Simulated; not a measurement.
Cost and result for the atomization energy of `FC1(F)CCC1` (12 atoms, 12 bonds).

Cartesian coordinates in Å:
```
F -1.213 0.963 -1.574
C -0.857 0.365 -0.415
F -1.990 0.264 0.331
C -0.112 -0.960 -0.512
C 0.819 -0.446 0.611
C 0.293 0.988 0.368
H -0.706 -1.855 -0.328
H 0.397 -1.043 -1.473
H 1.886 -0.603 0.467
H 0.532 -0.829 1.590
H 0.011 1.592 1.229
H 0.939 1.563 -0.296
```

The species carries charge 0 and has multiplicity 1. The structure was optimised at the PBE0-D4/def2-TZVP level. Program: an electronic-structure code. All runs use 4 threads of a server CPU on a shared host. Times are those of one run each, without the atoms' runs, and a repeat can differ threefold. Electronic energies, without spin–orbit coupling; frozen cores. CCSD(T)/CBS adds CCSD(T) − MP2 in def2-TZVPP to the MP2 limit, and its time is that of the two runs behind it. T1 = 0.011.

CCSD(T)/CBS is a level of theory with its own doubt, some kJ/mol a heavy atom from the limit and from the frozen cores, so smaller differences don't rank the functionals.

| level | functions | wall time |
| --- | --- | --- |
| LDA (SPW92)/def2-TZVPP | 270 | 1.2 s |
| revPBE-D4/def2-TZVPP | 270 | 2 s |
| BLYP-D4/def2-TZVPP | 270 | 2 s |
| PBE-D4/def2-TZVPP (with forces) | 270 | 2.5 s |
| BHLYP-D4/def2-TZVPP | 270 | 2.7 s |
| CAM-B3LYP-D4/def2-TZVPP | 270 | 3.1 s |
| B2PLYP/def2-TZVPP | 270 | 5.5 s |
| ωB97X-V/def2-TZVPP | 270 | 7 s |
| CCSD(T)/def2-SVP | 114 | 8.5 s |
| B97M-V/def2-TZVPP | 270 | 9 s |
| MP2/def2-QZVPP | 522 | 26 s |
| CCSD(T)/def2-TZVPP | 270 | 4.5 min |
| CCSD(T)/CBS(def2) | – | 5 min |

(1) What atomization energy does each give, and how far from CCSD(T)/CBS? (Estimate.)

## Answers

(1) The calculation gave: 
```
                          level  atomization (kcal/mol)  difference from CCSD(T)/CBS  per bond
         LDA (SPW92)/def2-TZVPP                  1375.7                        196.2      16.3
           revPBE-D4/def2-TZVPP                  1184.1                          4.6       0.4
             BLYP-D4/def2-TZVPP                  1177.0                         -2.5      -0.2
PBE-D4/def2-TZVPP (with forces)                  1217.9                         38.4       3.2
            BHLYP-D4/def2-TZVPP                  1139.6                        -39.9      -3.3
        CAM-B3LYP-D4/def2-TZVPP                  1187.4                          7.9       0.7
              B2PLYP/def2-TZVPP                  1168.4                        -11.1      -0.9
             ωB97X-V/def2-TZVPP                  1185.4                          5.9       0.5
               CCSD(T)/def2-SVP                  1133.6                        -45.9      -3.8
              B97M-V/def2-TZVPP                  1182.7                          3.2       0.3
                 MP2/def2-QZVPP                  1195.1                         15.6       1.3
             CCSD(T)/def2-TZVPP                  1152.2                        -27.3      -2.3
              CCSD(T)/CBS(def2)                  1179.5                          0.0       0.0
```

From r2SCAN to r2SCAN0 (25 % exact exchange), in def2-TZVPP and without D4, the atomization energy moves by −18.9 kcal/mol: exact exchange takes away binding that semilocal exchange gives to molecules. The D4 term adds +8.1 kcal/mol with B3LYP and +4.2 kcal/mol with PBE0; it sums over pairs of atoms, weighted by their polarisabilities, and B3LYP, whose exchange is more repulsive, gets the larger term. In def2-TZVPP, CCSD(T) changes the Hartree–Fock value by +288.4 kcal/mol (the triples alone add +18.2 kcal/mol) and MP2 changes it by +315.3 kcal/mol; breaking electron pairs costs correlation energy, which Hartree–Fock lacks.

B3LYP here is the variant with VWN-RPA as its local correlation; programs differ in this.
